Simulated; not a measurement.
A run for the program: R-wB97X-V/def2-TZVPPD on SO2 (SMILES O=S=O) with ghost functions, monomers drawn apart or pushed together. Files ending in .json are basis or fitting sets from the Basis Set Exchange.

Input:
```yaml
crystal:
  periodic: [false, false, false]
  atoms:
    - {symbol: O, position_ang: [-1.17206476, 0.41442328, 3.84543833]}
    - {symbol: S, position_ang: [0.03071558, -0.36973750, 3.76094750]}
    - {symbol: O, position_ang: [1.30148193, 0.30284681, 3.79974609]}
basis:
  gaussian:
    orbitals: def2-TZVPPD.json
    ghost_atoms:
      - {symbol: C, position_ang: [-0.02306616, 0.00422561, -0.17709725]}
      - {symbol: H, position_ang: [-0.03907513, 0.12355951, -1.25930005]}
      - {symbol: H, position_ang: [0.86418262, -0.56111658, 0.10647399]}
      - {symbol: H, position_ang: [0.00303375, 0.98590100, 0.29381095]}
      - {symbol: H, position_ang: [-0.92088547, -0.52784440, 0.13624174]}
hamiltonian:
  xc: {name: wB97X-V}
scf: {lower_state_search: off}
```

The log:

```
WARN dft: RAYON_NUM_THREADS=1 ignored (pool sized by the plan → 1); use --threads N
Functional definition: wB97X-V
these checks for a lower state are left out or cut short: stability, starts, cluster_reference, orbital_swaps, neighbouring_geometries, increment
integrals: 0.19 GiB planned
1071 factors; their error is unknown
integrals: 0.23 GiB planned
312 factors; integrals over basis functions are off by at most 3.8e-5 eV
mean field: 1.44 GiB planned
mean field evaluation 1: about -14922.1564 eV, gradient 6.0e1 eV
mean field evaluation 2: about -14917.7826 eV, gradient 8.1e1 eV
mean field evaluation 4: about -14927.9919 eV, gradient 5.6e-1 eV
mean field evaluation 8: about -14927.9930 eV, gradient 3.0e-2 eV
mean field evaluation 16: about -14928.0191 eV, gradient 2.5e-5 eV
mean field -14928.01909154 eV, -548.5945830395 hartree, gradient 5.8e-6 eV, S^2 0.000000; 0 other end points of the search recorded, 0 dependent functions left out
reference -14928.01908926 eV, -548.5945829555 hartree; 16, 16 occupied and 220, 220 virtual orbitals, 1071 factors
Total energy: -14928.01908926 eV, -548.5945829555 hartree
Checks for a lower state left out: stability, starts, cluster_reference, orbital_swaps, neighbouring_geometries, increment
```

The run converged.

Cost: roughly 4 core-seconds.
